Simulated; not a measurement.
# Nudged elastic band run: CH8OSi

The input (input.yaml):

```yaml
crystal:
  periodic: [false, false, false]
  atoms:
    - { symbol: Si, position_ang: [-1.013597, 0.710031, 0.395807] }
    - { symbol: C, position_ang: [0.09632, -0.662024, 1.0948] }
    - { symbol: H, position_ang: [-1.713677, 0.262104, -0.85833] }
    - { symbol: H, position_ang: [-2.08372, 1.037974, 1.410967] }
    - { symbol: H, position_ang: [-0.239839, 1.971341, 0.133319] }
    - { symbol: H, position_ang: [2.017836, 0.081883, -1.67495] }
    - { symbol: O, position_ang: [1.094809, 0.168734, -1.978861] }
    - { symbol: H, position_ang: [-0.492306, -1.573299, 1.325421] }
    - { symbol: H, position_ang: [0.869103, -0.91643, 0.344553] }
    - { symbol: H, position_ang: [0.599847, -0.331674, 2.026069] }
    - { symbol: H, position_ang: [0.865021, -0.74874, -2.218994] }
basis:
  gaussian: { orbitals: def2-SVP }
hamiltonian:
  xc: revpbe
  dispersion: d4
neb:
  order_check: false
  images: 5
  f_tol: 0.05
  max_iterations: 60
  final_atoms:
    - { symbol: Si, position_ang: [-1.23665996, 1.54992937, -0.72380092] }
    - { symbol: C, position_ang: [1.08611091, -1.6626574, 1.05461518] }
    - { symbol: H, position_ang: [-1.99514645, 0.3111576, -0.31441864] }
    - { symbol: H, position_ang: [-1.26467115, 2.55790164, 0.38471576] }
    - { symbol: H, position_ang: [-1.91193745, 2.12539133, -1.94497373] }
    - { symbol: H, position_ang: [1.00788715, -0.70467915, 0.50562324] }
    - { symbol: O, position_ang: [0.40186647, 1.22825777, -1.0046171] }
    - { symbol: H, position_ang: [0.07340402, -2.07205273, 1.23550497] }
    - { symbol: H, position_ang: [1.67542425, -2.3903705, 0.46172076] }
    - { symbol: H, position_ang: [1.59027576, -1.49092281, 2.02578613] }
    - { symbol: H, position_ang: [0.57324345, 0.54794489, -1.68035464] }
  initial_path:
    images:
      - { positions_ang: [[-1.013597, 0.710031, 0.395807], [0.09632, -0.662024, 1.0948], [-1.713677, 0.262104, -0.85833], [-2.08372, 1.037974, 1.410967], [-0.239839, 1.971341, 0.133319], [2.017836, 0.081883, -1.67495], [1.094809, 0.168734, -1.978861], [-0.492306, -1.573299, 1.325421], [0.869103, -0.91643, 0.344553], [0.599847, -0.331674, 2.026069], [0.865021, -0.74874, -2.218994]] }
      - { positions_ang: [[-0.93902901, 0.71853351, 0.22138504], [0.20294242, -0.69679107, 1.02364856], [-1.69029366, 0.20763556, -0.94761335], [-1.96525819, 0.97196258, 1.28256819], [-0.24623103, 2.00997795, 0.03741615], [1.62620868, -0.04627379, -1.23888355], [0.99830079, 0.25501213, -1.78960579], [-0.46168659, -1.4258092, 1.38191479], [0.86940071, -1.17201118, 0.39259466], [0.77442679, -0.315023, 1.86628549], [0.83101609, -0.50731348, -2.2299092]] }
      - { positions_ang: [[-0.86446102, 0.72703601, 0.04696308], [0.30956484, -0.73155815, 0.95249712], [-1.66691032, 0.15316712, -1.03689669], [-1.84679638, 0.90595117, 1.15416938], [-0.25262306, 2.0486149, -0.0584867], [1.23458135, -0.17443058, -0.8028171], [0.90179258, 0.34129026, -1.60035058], [-0.43106719, -1.2783194, 1.43840859], [0.86969843, -1.42759236, 0.44063632], [0.94900659, -0.298372, 1.70650198], [0.79701118, -0.26588696, -2.2408244]] }
      - { positions_ang: [[-0.78989303, 0.73553852, -0.12745887], [0.41618726, -0.76632522, 0.88134568], [-1.64352698, 0.09869868, -1.12618004], [-1.72833457, 0.83993975, 1.02577057], [-0.2590151, 2.08725185, -0.15438955], [0.84295403, -0.30258737, -0.36675066], [0.80528437, 0.42756839, -1.41109537], [-0.40044778, -1.1308296, 1.49490238], [0.86999614, -1.68317354, 0.48867798], [1.12358638, -0.281721, 1.54671847], [0.76300627, -0.02446045, -2.2517396]] }
      - { positions_ang: [[-0.93881534, 1.00700213, -0.32623956], [0.63949514, -1.06510261, 0.93910218], [-1.76073347, 0.16951832, -0.85559291], [-1.57378009, 1.41259372, 0.81208564], [-0.80998922, 2.09996501, -0.75125094], [0.89793174, -0.43661797, -0.07595936], [0.67081174, 0.69446485, -1.27560261], [-0.24249718, -1.44457065, 1.40843658], [1.13847218, -1.91890586, 0.47969224], [1.27914951, -0.68478827, 1.70640769], [0.699752, 0.16634133, -2.06127794]] }
      - { positions_ang: [[-1.08773765, 1.27846575, -0.52502024], [0.86280303, -1.36388001, 0.99685868], [-1.87793996, 0.24033796, -0.58500577], [-1.41922562, 1.98524768, 0.5984007], [-1.36096333, 2.11267817, -1.34811233], [0.95290944, -0.57064856, 0.21483194], [0.5363391, 0.96136131, -1.14010985], [-0.08454658, -1.75831169, 1.32197077], [1.40694822, -2.15463818, 0.4707065], [1.43471263, -1.08785554, 1.86609691], [0.63649773, 0.35714311, -1.87081629]] }
      - { positions_ang: [[-1.23665996, 1.54992937, -0.72380092], [1.08611091, -1.6626574, 1.05461518], [-1.99514645, 0.3111576, -0.31441864], [-1.26467115, 2.55790164, 0.38471576], [-1.91193745, 2.12539133, -1.94497373], [1.00788715, -0.70467915, 0.50562324], [0.40186647, 1.22825777, -1.0046171], [0.07340402, -2.07205273, 1.23550497], [1.67542425, -2.3903705, 0.46172076], [1.59027576, -1.49092281, 2.02578613], [0.57324345, 0.54794489, -1.68035464]] }
```

Command:

```bash
$ dft run input.yaml --threads 2 --pin off --max-ram 3072MiB --backend cpu --events-out ev --progress --plain --runs-dir out
```

Output, in part (warnings, iteration lines, the closing report on the highest movable image, with atoms numbered from 0):

```
NEB end point (image 0): max|allowed force component| = 1.617e-2 eV/Å (the criterion of neb.relax_end_points is 1.000e-2)
NEB end point (image 6): max|allowed force component| = 2.681e-2 eV/Å (the criterion of neb.relax_end_points is 1.000e-2)
NEB iter   1: max|band force component| = 1.094e1 eV/Å  barrier→ = 4.3582 eV  barrier← = 5.1164 eV  Δτ_max = 0.1996 Å  (178 SCF iters)
NEB iter   2: max|band force component| = 4.978e0 eV/Å  barrier→ = 2.1843 eV  barrier← = 2.9424 eV  Δτ_max = 0.1988 Å  (149 SCF iters)
NEB iter   3: max|band force component| = 2.376e0 eV/Å  barrier→ = 2.2495 eV  barrier← = 3.0077 eV  Δτ_max = 0.1989 Å  (145 SCF iters)
NEB iter   4: max|band force component| = 1.982e0 eV/Å  barrier→ = 2.0459 eV  barrier← = 2.8041 eV  Δτ_max = 0.2000 Å  (142 SCF iters)
NEB iter   5: max|band force component| = 2.874e0 eV/Å  barrier→ = 1.2492 eV  barrier← = 2.0073 eV  Δτ_max = 0.1018 Å  (146 SCF iters)
NEB iter   6: max|band force component| = 1.997e0 eV/Å  barrier→ = 1.0500 eV  barrier← = 1.8082 eV  Δτ_max = 0.1012 Å  (136 SCF iters)
NEB iter   7: max|band force component| = 1.237e0 eV/Å  barrier→ = 1.2357 eV  barrier← = 1.9939 eV  Δτ_max = 0.2000 Å  (134 SCF iters)
NEB iter   8: max|band force component| = 7.730e-1 eV/Å  barrier→ = 1.6414 eV  barrier← = 2.3996 eV  Δτ_max = 0.2000 Å  (134 SCF iters)
NEB iter   9: max|band force component| = 9.568e-1 eV/Å  barrier→ = 1.9605 eV  barrier← = 2.7187 eV  Δτ_max = 0.1003 Å  (140 SCF iters)
NEB iter  10: max|band force component| = 5.294e-1 eV/Å  barrier→ = 1.9530 eV  barrier← = 2.7112 eV  Δτ_max = 0.1006 Å  (136 SCF iters)
NEB iter  11: max|band force component| = 6.727e-1 eV/Å  barrier→ = 1.8890 eV  barrier← = 2.6472 eV  Δτ_max = 0.0503 Å  (134 SCF iters)
NEB iter  12: max|band force component| = 5.811e-1 eV/Å  barrier→ = 1.8565 eV  barrier← = 2.6147 eV  Δτ_max = 0.0502 Å  (136 SCF iters)
NEB iter  13: max|band force component| = 4.383e-1 eV/Å  barrier→ = 1.8346 eV  barrier← = 2.5928 eV  CI = image 2  Δτ_max = 0.1007 Å  (130 SCF iters)
NEB iter  14: max|band force component| = 4.002e-1 eV/Å  barrier→ = 1.8907 eV  barrier← = 2.6489 eV  CI = image 2  Δτ_max = 0.1993 Å  (135 SCF iters)
NEB iter  15: max|band force component| = 2.548e-1 eV/Å  barrier→ = 1.8533 eV  barrier← = 2.6115 eV  CI = image 2  Δτ_max = 0.1341 Å  (135 SCF iters)
NEB iter  16: max|band force component| = 1.801e-1 eV/Å  barrier→ = 1.8301 eV  barrier← = 2.5883 eV  CI = image 2  Δτ_max = 0.0677 Å  (136 SCF iters)
NEB iter  17: max|band force component| = 1.871e-1 eV/Å  barrier→ = 1.8161 eV  barrier← = 2.5743 eV  CI = image 2  Δτ_max = 0.0682 Å  (137 SCF iters)
NEB iter  18: max|band force component| = 1.747e-1 eV/Å  barrier→ = 1.8054 eV  barrier← = 2.5636 eV  CI = image 2  Δτ_max = 0.0682 Å  (135 SCF iters)
NEB iter  19: max|band force component| = 1.583e-1 eV/Å  barrier→ = 1.7974 eV  barrier← = 2.5556 eV  CI = image 2  Δτ_max = 0.0676 Å  (137 SCF iters)
NEB iter  20: max|band force component| = 1.370e-1 eV/Å  barrier→ = 1.7922 eV  barrier← = 2.5504 eV  CI = image 2  Δτ_max = 0.0676 Å  (136 SCF iters)
NEB iter  21: max|band force component| = 1.155e-1 eV/Å  barrier→ = 1.7899 eV  barrier← = 2.5481 eV  CI = image 2  Δτ_max = 0.0673 Å  (137 SCF iters)
NEB iter  22: max|band force component| = 1.336e-1 eV/Å  barrier→ = 1.7882 eV  barrier← = 2.5464 eV  CI = image 2  Δτ_max = 0.0337 Å  (136 SCF iters)
NEB iter  23: max|band force component| = 9.820e-2 eV/Å  barrier→ = 1.7867 eV  barrier← = 2.5449 eV  CI = image 2  Δτ_max = 0.0336 Å  (136 SCF iters)
NEB iter  24: max|band force component| = 1.017e-1 eV/Å  barrier→ = 1.7857 eV  barrier← = 2.5439 eV  CI = image 2  Δτ_max = 0.0336 Å  (136 SCF iters)
NEB iter  25: max|band force component| = 8.553e-2 eV/Å  barrier→ = 1.7846 eV  barrier← = 2.5428 eV  CI = image 2  Δτ_max = 0.0336 Å  (138 SCF iters)
NEB iter  26: max|band force component| = 5.583e-2 eV/Å  barrier→ = 1.7838 eV  barrier← = 2.5420 eV  CI = image 2  Δτ_max = 0.0336 Å  (139 SCF iters)
NEB iter  27: max|band force component| = 2.758e-2 eV/Å  barrier→ = 1.7835 eV  barrier← = 2.5416 eV  CI = image 2  Δτ_max = 0.0000 Å  (271 SCF iters)
Total energy: -11083.09487518 eV, -407.2962242715 hartree
Atom 0 at    -0.695437     0.772714    -0.179655 Å, force     0.008816    -0.000277    -0.004468 eV/Å
Atom 1 at     0.340136    -0.915147     0.862065 Å, force    -0.009994    -0.005142     0.008071 eV/Å
Atom 2 at    -1.757239    -0.137018    -0.735644 Å, force    -0.005002    -0.001851    -0.002568 eV/Å
Atom 3 at    -0.999841     1.281124     1.210434 Å, force     0.003543     0.001391    -0.003988 eV/Å
Atom 4 at    -0.881811     2.057347    -0.983971 Å, force     0.000893    -0.000040    -0.003053 eV/Å
Atom 5 at     0.883719    -0.363813    -0.419492 Å, force     0.015765     0.013998    -0.023169 eV/Å
Atom 6 at     0.992546     0.530906    -1.117688 Å, force    -0.013832    -0.002135     0.027184 eV/Å
Atom 7 at    -0.622191    -1.320191     1.231964 Å, force     0.001229    -0.000263     0.003161 eV/Å
Atom 8 at     0.904438    -1.809968     0.499349 Å, force    -0.000163    -0.004002     0.000257 eV/Å
Atom 9 at     0.903884    -0.498430     1.720974 Å, force     0.002812    -0.000049    -0.000488 eV/Å
Atom 10 at     0.931592     0.402378    -2.088535 Å, force    -0.004066    -0.001629    -0.000939 eV/Å
Dipole moment:     0.212508    -0.261775    -0.311389 e Å
```

The run converged. Neighbouring images differ by up to 2.3 eV, so the band resolves the path poorly. A vibrational analysis at the climbing image gives one clearly imaginary mode, 1080i cm⁻¹: a first-order saddle point. The orbitals stay closed-shell, which can raise the energy where a bond breaks towards radicals; this wasn't checked here.

Final band (atoms are numbered from 1 in the order of the input):

```json
{"image": "0", "path coordinate (Å)": "0.00", "energy (kcal/mol)": "0.0", "Si1–C2 (Å)": "1.90", "H6–O7 (Å)": "0.98", "Si1–O7 (Å)": "3.22"}
{"image": "1", "path coordinate (Å)": "1.85", "energy (kcal/mol)": "4.1", "Si1–C2 (Å)": "1.91", "H6–O7 (Å)": "0.98", "Si1–O7 (Å)": "3.09"}
{"image": "2", "path coordinate (Å)": "3.70", "energy (kcal/mol)": "41.1", "Si1–C2 (Å)": "2.24", "H6–O7 (Å)": "1.14", "Si1–O7 (Å)": "1.95"}
{"image": "3", "path coordinate (Å)": "5.06", "energy (kcal/mol)": "-12.0", "Si1–C2 (Å)": "3.10", "H6–O7 (Å)": "1.99", "Si1–O7 (Å)": "1.71"}
{"image": "4", "path coordinate (Å)": "6.42", "energy (kcal/mol)": "-16.9", "Si1–C2 (Å)": "3.71", "H6–O7 (Å)": "2.61", "Si1–O7 (Å)": "1.69"}
{"image": "5", "path coordinate (Å)": "7.77", "energy (kcal/mol)": "-17.4", "Si1–C2 (Å)": "4.03", "H6–O7 (Å)": "2.51", "Si1–O7 (Å)": "1.69"}
{"image": "6", "path coordinate (Å)": "9.13", "energy (kcal/mol)": "-17.5", "Si1–C2 (Å)": "4.34", "H6–O7 (Å)": "2.53", "Si1–O7 (Å)": "1.69"}
```

The run took 110 s on 2 threads of Intel(R) Xeon(R) Platinum 8488C (Sapphire Rapids), with other jobs on the host, peak memory 0.13 GiB.
